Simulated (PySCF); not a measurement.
Run record: geometry optimisation, [Cu(en)2]2+ (`C1C[NH2]->[Cu+2]2(<-[NH2]1)<-[NH2]CC[NH2]->2`) [radical].

Computed with PBE0-D3(BJ)/def2-SVP geometry optimisation, gas phase (PySCF 2.14.0). Start geometry: GFN2-xTB. The input is one job of a driver script: a line of settings, then coordinates in Å.

Input:
```
{"job": {"xc": "PBE0", "basis": "def2-SVP", "d3": "d3bj", "grid": 1, "kind": "geom"}, "charge": 2, "multiplicity": 2}
C     -2.762860    -0.077300    -0.825040
C     -2.764470    -0.367000     0.667350
N     -1.616400     0.351300     1.255530
Cu    -0.003140     0.091140    -0.005330
N     -1.453180    -0.503080    -1.359390
N      1.452380     0.603640     1.374230
C      2.695290     0.898540     0.633500
C      2.834060    -0.148930    -0.458330
N      1.608380    -0.095220    -1.280770
H     -3.586710    -0.596270    -1.323550
H     -2.878320     0.994450    -1.002440
H     -2.635230    -1.436580     0.848230
H     -3.709460    -0.055510     1.122750
H     -1.478480     0.055080     2.221490
H     -1.823140     1.351570     1.275870
H     -1.426980    -1.523520    -1.407400
H     -1.339010    -0.157160    -2.312310
H      1.225670     1.384320     1.989840
H      1.603270    -0.213110     1.969240
H      3.568050     0.889090     1.293010
H      2.610930     1.895020     0.194410
H      3.729990     0.035010    -1.058710
H      2.916060    -1.146370    -0.020100
H      1.582170    -0.895080    -1.913110
H      1.629260     0.746040    -1.860700
```

Output:
```
step   0  E = -2019.93318927  max force = 0.011986
step   1  E = -2019.93457532  max force = 0.003552
step   2  E = -2019.93487252  max force = 0.001202
step   3  E = -2019.93499551  max force = 0.001471
step   4  E = -2019.93508781  max force = 0.001295
step   5  E = -2019.93512496  max force = 0.000753
step   6  E = -2019.93513425  max force = 0.000217
optimisation converged
```

Energies in Eh; «max force» is the largest Cartesian gradient component in Eh/bohr.

Problem. How much energy does the optimisation release, in kJ/mol?

Solution. E(step 0) − E(last step) = 0.001945 Eh, which is 5.1 kJ/mol.

Main results: final energy -2019.93513 Eh after 6 steps.

The ion is multiply charged and computed in the gas phase, without counter-ions or solvent.

Problem. How long does this job take on an x86-64 server with one thread, no GPU, shared host?

Solution. About 3.9 min.
Labels such as C1 count atoms from 1, the log's own numbers from 0.

For an open-shell metal species like this, the optimisation's SCF solution wasn't tested for stability and no frequencies at its level were run, so a lower state or another shape may exist.

The PBE0-D3(BJ)/def2-SVP geometry optimisation behind this (25 atoms in its input) needed 3.9 min of wall time on one thread (processor not recorded).
